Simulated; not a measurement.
in.yaml

```yaml
crystal:
  periodic: [false, false, false]
  atoms:
    - {symbol: In, position_ang: [0.000000, -0.024258, 0.000714]}
    - {symbol: H, position_ang: [0.000000, 3.011966, -0.088350]}
    - {symbol: H, position_ang: [0.000000, -0.186278, -2.147229]}
    - {symbol: H, position_ang: [0.000000, -0.062402, 2.154259]}
basis:
  gaussian: {orbitals: def2-SVP}
total_charge: 1
magnetization: {spin_polarized: false, initial_magnetization: 1}
correlation: {method: sc_nevpt2, electrons: outside_noble_gas, active_space: {window: {electrons: 5, orbitals: 3}, states: [{multiplicity: 2, weights: [1, 0.5]}], root: 1}}
```

```sh
$ dft run in.yaml --threads 1 --pin off --events-out ev --progress --plain --max-ram 2393MiB
```

The program prints:

```
853 factors; integrals over basis functions are off by at most 1.8e-7 eV
mean field evaluation 1: about -5183.2131 eV, gradient 7.6e0 eV
mean field evaluation 2: about -5183.2237 eV, gradient 7.6e0 eV
mean field evaluation 4: about -5184.2150 eV, gradient 8.2e-1 eV
mean field evaluation 8: about -5184.2264 eV, gradient 1.2e-1 eV
mean field -5184.22666634 eV, -190.5168159930 hartree, gradient 2.3e-6 eV, S^2 0.750000; 0 other end points of the search recorded, 0 dependent functions left out
reference -5184.22666634 eV, -190.5168159930 hartree; 12, 11 occupied and 29, 30 virtual orbitals, 853 factors
state -5183.54651444 eV, -190.4918208717 hartree
state -5177.68522953 eV, -190.2764226240 hartree
state -5183.54651444 eV, -190.4918208717 hartree; corrected -5185.10750644 eV, -190.5491862696 hartree
state -5177.68522953 eV, -190.2764226240 hartree; corrected -5180.61943514 eV, -190.3842526913 hartree
Total energy: -5180.61943514 eV, -190.3842526913 hartree
```

Natural occupations, averaged over the states: 2.0000 1.6667 1.3333.

Before any correction even the lowest state lies above the reference determinant, by 0.68 eV, so the averaged orbitals or the space serve it badly.

Ran on 1 thread of Intel Xeon, shared host: 3.3 s wall, 0.19 GiB peak host memory.
